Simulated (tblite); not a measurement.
**Question.** Write a Z-matrix for `[H]/N=[C]/[C@]1(C)CO1` [radical] as optimised with GFN2-xTB. (Doublet state.)

**Answer.** 
Z-matrix in Å and degrees, rows numbered from 1:
```
C 
C   1  1.5190
C   2  1.4587  1  116.92
N   3  1.2369  2  127.52  1    26.55
C   2  1.4784  1  119.91  3   150.09
O   5  1.3907  2   58.65  1   103.82
H   1  1.0873  2  109.93  3   179.24
H   1  1.0870  2  109.31  3   -59.85
H   1  1.0875  2  109.68  3    59.40
H   4  1.0127  3  120.50  2   179.98
H   5  1.0843  2  118.50  6  -105.14
H   5  1.0847  2  119.58  6   104.08
```

Of the pairs four or more bonds apart, N4···H8 is among the closest relative to their van der Waals radii: 2.84 Å, 103 % of the sum of Bondi's values. The 3-membered ring C2–C5–O6 has internal angles of 57.6° to 63.8°. The C–C distances run from 1.459 Å (C2–C3, drawn single) to 1.519 Å (C1–C2, drawn single), a spread of 0.060 Å.

The geometry is computed with GFN2-xTB (gas phase). This method treats the open shell by occupation alone, without spin polarisation.

Point group: C1 (no symmetry element, even within 0.4 Å). Its GFN2-xTB frequencies are all real (lowest 80 cm⁻¹). Torsions: C1–C2–C3–N4 27°.

Time: 0.35 s wall. Hardware: Arm Neoverse V2, one thread, shared host. These figures are those of the optimisation.

One conformer stands for the species.
